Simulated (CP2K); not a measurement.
# BHO2 (oxoborinic acid): PM3

What is the vertical ionisation energy of BHO2 (oxoborinic acid) at PM3? 

Program for the calculation: CP2K 2026.2.

2 further runs of the same task are left out: 2 set aside as unsound or not needed.

## Step 1: The molecule

The species is BHO2 (4 atoms), meant as a singlet with charge 0. SMILES: `O=BO`. The shape is that of a PBE0-D4/def2-TZVP optimisation.

Bond lengths: O1–B2 1.210 Å, B2–O3 1.322 Å, O3–H4 0.960 Å. Angles: O1–B2–O3 177.5°, B2–O3–H4 117.0°.

## Step 2: A single-point energy at PM3

The input, gas.inp:

```
&GLOBAL
   PROJECT gas
   RUN_TYPE ENERGY
   PRINT_LEVEL MEDIUM
&END GLOBAL

&FORCE_EVAL
   METHOD QS
   &DFT
      CHARGE 0
      MULTIPLICITY 1
      &QS
         METHOD PM3
         EPS_DEFAULT 1.0E-10
         &SE
            &COULOMB
               CUTOFF [angstrom] 50
               RC_RANGE [angstrom] 0
            &END COULOMB
            &EXCHANGE
               CUTOFF [angstrom] 50
               RC_RANGE [angstrom] 0
            &END EXCHANGE
         &END SE
      &END QS
      &POISSON
         PERIODIC NONE
         POISSON_SOLVER ANALYTIC
      &END POISSON
      &SCF
         SCF_GUESS ATOMIC
         EPS_SCF 1.0E-07
         MAX_SCF 150
         ADDED_MOS 2
         &DIAGONALIZATION
            ALGORITHM STANDARD
         &END DIAGONALIZATION
         &MIXING
            METHOD DIRECT_P_MIXING
            ALPHA 0.4
         &END MIXING
      &END SCF
      &PRINT
         &MOMENTS
            PERIODIC F
            REFERENCE COM
            MAX_MOMENT 1
         &END MOMENTS
         &MO ON
            ENERGIES T
            OCCUPATION_NUMBERS T
            NDIGITS 6
            &EACH
               QS_SCF 0
            &END EACH
            ADD_LAST NUMERIC
         &END MO
         &HIRSHFELD OFF
         &END HIRSHFELD
      &END PRINT
   &END DFT
   &SUBSYS
      &CELL
         ABC [angstrom] 12.7 10.9 11.2
         PERIODIC NONE
      &END CELL
      &COORD
         UNIT bohr
         O     -2.9387131     0.9892716     0.8097476
         B     -0.8010549     0.2494438     0.4697859
         O      1.5433393    -0.5706973     0.2052243
         H      2.1964287    -0.6680182    -1.4847578
      &END COORD
      &TOPOLOGY
         &CENTER_COORDINATES
         &END CENTER_COORDINATES
      &END TOPOLOGY
   &END SUBSYS
&END FORCE_EVAL
```

Command:

```bash
$ OMP_NUM_THREADS=1 cp2k.psmp -i gas.inp > gas.out 2>&1
```

Output, cut to the lines that bear on the results:

```text
CP2K| version string:                                       CP2K version 2026.2
[...]
 GLOBAL| Method name                                                        CP2K
[...]
 GLOBAL| Run type                                                         ENERGY
[...]
                             - Atoms:                                          4
[...]
                             - Spherical basis functions:                     13
[...]
 Number of electrons:                                                         16
[...]
     1 P_Mix/Diag. 0.40E+00    0.0     0.74197193       -20.8556375787 -2.09E+01
[...]
    23 DIIS/Diag.  0.34E-07    0.0     0.00000001       -24.3465725764 -1.42E-14
  *** SCF run converged in    23 steps ***
  Core-core repulsion energy [eV]:                            616.11110963063857
  Core Hamiltonian energy [eV]:                             -1102.09375661289710
  Two-electron integral energy [eV]:                         -353.04256997326740
  Electronic energy [eV]:                                   -1278.61504159953074
  Total energy [eV]:                                         -662.50393196889218
  Atomic reference energy [eV]:                               657.17687681866062
  Heat of formation [kcal/mol]:                              -122.84481982805039
[...]
 SE_DIPOLE| Moment [Debye]         -1.68205867       0.46001790       1.77280968
 SE_DIPOLE| Derivative [a.u.]       0.00000000       0.00000000       0.00000000
 ENERGY| Total FORCE_EVAL ( QS ) energy [hartree]            -24.346572576435463
[...]
```

It took 0.26 s on 1 thread of Arm Neoverse V1, shared host.

## Step 3: The doublet cation at the same level

The input, molecule.inp:

```
&FORCE_EVAL
   METHOD QUICKSTEP
   &DFT
      CHARGE 1
      MULTIPLICITY 2
      UKS T
      # Quickstep
      &QS
         METHOD PM3
         EPS_DEFAULT 1.0E-10
         &SE
            &COULOMB
               CUTOFF [angstrom] 50
               RC_RANGE [angstrom] 0
            &END COULOMB
            &EXCHANGE
               CUTOFF [angstrom] 50
               RC_RANGE [angstrom] 0
            &END EXCHANGE
         &END SE
      &END QS
      # no periodic images
      &POISSON
         PERIODIC NONE
         POISSON_SOLVER ANALYTIC
      &END POISSON
      # SCF settings
      &SCF
         SCF_GUESS ATOMIC
         EPS_SCF 1.0E-07
         MAX_SCF 150
         ADDED_MOS 2
         &DIAGONALIZATION
            ALGORITHM STANDARD
         &END DIAGONALIZATION
         &MIXING
            METHOD DIRECT_P_MIXING
            ALPHA 0.4
         &END MIXING
      &END SCF
      # extra output
      &PRINT
         &MOMENTS
            PERIODIC F
            REFERENCE COM
            MAX_MOMENT 1
         &END MOMENTS
         &MO ON
            ENERGIES T
            OCCUPATION_NUMBERS T
            NDIGITS 6
            &EACH
               QS_SCF 0
            &END EACH
            ADD_LAST NUMERIC
         &END MO
         &HIRSHFELD OFF
         &END HIRSHFELD
      &END PRINT
   &END DFT
   &SUBSYS
      # vacuum box
      &CELL
         ABC [angstrom] 12.7 10.9 11.2
         PERIODIC NONE
      &END CELL
      &COORD
         UNIT bohr
         O     -2.9387131     0.9892716     0.8097476
         B     -0.8010549     0.2494438     0.4697859
         O      1.5433393    -0.5706973     0.2052243
         H      2.1964287    -0.6680182    -1.4847578
      &END COORD
      &TOPOLOGY
         &CENTER_COORDINATES
         &END CENTER_COORDINATES
      &END TOPOLOGY
   &END SUBSYS
&END FORCE_EVAL
&GLOBAL
   PROJECT molecule
   RUN_TYPE ENERGY
   PRINT_LEVEL MEDIUM
&END GLOBAL
```

Command:

```bash
$ OMP_NUM_THREADS=1 cp2k.psmp -i molecule.inp -o molecule.out
```

Output, cut to the lines that bear on the results:

```text
CP2K| version string:                                       CP2K version 2026.2
[...]
 GLOBAL| Method name                                                        CP2K
[...]
 GLOBAL| Run type                                                         ENERGY
[...]
                             - Atoms:                                          4
[...]
                             - Spherical basis functions:                     13
[...]
 Number of electrons:                                                          8
[...]
     1 P_Mix/Diag. 0.40E+00    0.0     0.37252812       -20.3146924801 -2.03E+01
[...]
    37 DIIS/Diag.  0.76E-07    0.0     0.00000010       -23.9251607256 -2.84E-14
  *** SCF run converged in    37 steps ***
  Core-core repulsion energy [eV]:                            616.11110963063857
  Core Hamiltonian energy [eV]:                             -1047.19294316461719
  Two-electron integral energy [eV]:                         -439.90979759948954
  Electronic energy [eV]:                                   -1267.14784196436199
  Total energy [eV]:                                         -651.03673233372342
  Atomic reference energy [eV]:                               657.17687681866062
  Heat of formation [kcal/mol]:                               141.59510680822075
[...]
 SE_DIPOLE| Moment [Debye]         -1.12260720       0.24890221       1.89949513
 SE_DIPOLE| Derivative [a.u.]       0.00000000       0.00000000       0.00000000
 ENERGY| Total FORCE_EVAL ( QS ) energy [hartree]            -23.925160725585918
[...]
```

Run time: 0.32 s. Hardware: 1 thread of Arm Neoverse V1, shared host.

## Step 4: Results

At PM3:

| quantity | value |
| --- | --- |
| singlet BHO2: total energy | -24.34657 Eh |
| singlet BHO2: dipole moment | 2.49 D |
| singlet BHO2: HOMO energy | -11.93 eV |
| singlet BHO2: LUMO energy | 0.70 eV |
| singlet BHO2: HOMO–LUMO gap | 12.63 eV |
| singlet BHO2: heat of formation | -122.8 kcal/mol |
| doublet cation: total energy | -23.92516 Eh |
| doublet cation: HOMO energy (highest over α and β) | -20.51 eV |
| doublet cation: LUMO energy (lowest over α and β) | -10.99 eV |
| doublet cation: heat of formation | 141.6 kcal/mol |
| vertical ionisation energy (to the doublet cation) | 11.467 eV |

What this shows: The vertical ionisation energy comes to 11.47 eV (1106 kJ/mol).
